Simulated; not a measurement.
CH3O, charge +2, doublet, geometry from GFN2-xTB of the parent state (a state made from the parent by changing its charge; the spin is typed, not shown lowest).

Here is a job for the program.
Input:
```yaml
crystal:
  periodic: [false, false, false]
  atoms:
    - {symbol: C, position_ang: [0.00737565, -0.54258092, -0.03551608]}
    - {symbol: O, position_ang: [-0.02399647, 0.76721111, 0.02617374]}
    - {symbol: H, position_ang: [1.05649778, -0.91275134, 0.04462160]}
    - {symbol: H, position_ang: [-0.43522191, -0.98812215, 0.88627883]}
    - {symbol: H, position_ang: [-0.47355799, -0.98132992, -0.92719387]}
basis:
  gaussian:
    orbitals: STO-3G
hamiltonian:
  xc: b3lyp
total_charge: 2
magnetization: {spin_polarized: true, initial_magnetization: 1}
```

Q: What does this run give for the total energy, <S^2>, number of basis functions?

A: 
```yaml
total_energy: -112.3890 Eh
"<S^2>": 0.846
number_of_basis_functions: 13
```
